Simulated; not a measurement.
**Cl–Si–NH⁺, triplet: reading a ladder of total energies**

Geometry: that of the Cl–Si–NH, quartet, kept fixed.

```json
{"atom": "Cl", "x (Å)": "-0.0141", "y (Å)": "-0.2280", "z (Å)": "1.2712"}
{"atom": "Si", "x (Å)": "-0.0158", "y (Å)": "0.6362", "z (Å)": "-0.5928"}
{"atom": "N", "x (Å)": "0.1242", "y (Å)": "-0.6398", "z (Å)": "-1.8635"}
{"atom": "H", "x (Å)": "-0.7896", "y (Å)": "-0.8163", "z (Å)": "-2.2979"}
```

Basis cc-pVDZ. Correlated methods freeze the noble-gas cores, which leaves 16 electrons in 44 orbitals. Prefix R: restricted or restricted open-shell reference; prefix U: unrestricted.

Full CI isn't at hand for all of this; UCCSDT(Q) serves as the reference, and is uncertain by about the last step of the cluster series.

Runs differ by some tens of microhartree through their thresholds and, for an open shell, their frozen cores, so steps under 0.03 kcal/mol mean nothing.

| level | total energy (hartree) |
| --- | --- |
| UHF | -803.145432 |
| UMP2 | -803.465940 |
| UCCSD | -803.504838 |
| UCCSD(T) | -803.516866 |
| UCCSDT | -803.518772 |
| UCCSDT(Q) | -803.520032 |

Question: What is the correlation energy at UCCSDT(Q), and what share of it do UMP2 and UCCSD recover?

Answer: E(corr) = -803.520032 − (-803.145432) = -0.374600 hartree = -10.193 eV. UMP2: -0.320508 / -0.374600 = 85.56 %. UCCSD: -0.359406 / -0.374600 = 95.94 %.

Question: By how many kcal/mol does UCCSD(T) miss UCCSDT(Q) (1 hartree = 627.509 kcal/mol), and which steps make up the rest?

Answer: -803.516866 − (-803.520032) = 0.003166 hartree = 1.99 kcal/mol. Steps: UCCSDT − UCCSD(T) = -1.20, UCCSDT(Q) − UCCSDT = -0.79 kcal/mol. Differences between like states or geometries often cancel part of this.

Run times: 77 timed runs behind this (inputs of 4 atoms) needed 1.2 to 77 s of wall time each (median 6 s), on 1 to 2 threads of AMD EPYC 7R13, plus one NVIDIA H100 GPU for 12 of the runs. Among them: CCSD(T)/cc-pVDZ (10 runs), 4 to 27 s each on one thread; CCSDT(Q)/cc-pVDZ (10 runs), 10 to 54 s each on one NVIDIA H100 GPU, with 2 threads. Each time covers all that its run computed. The hosts and some GPUs were shared, so the times are rough. The program was a development build.
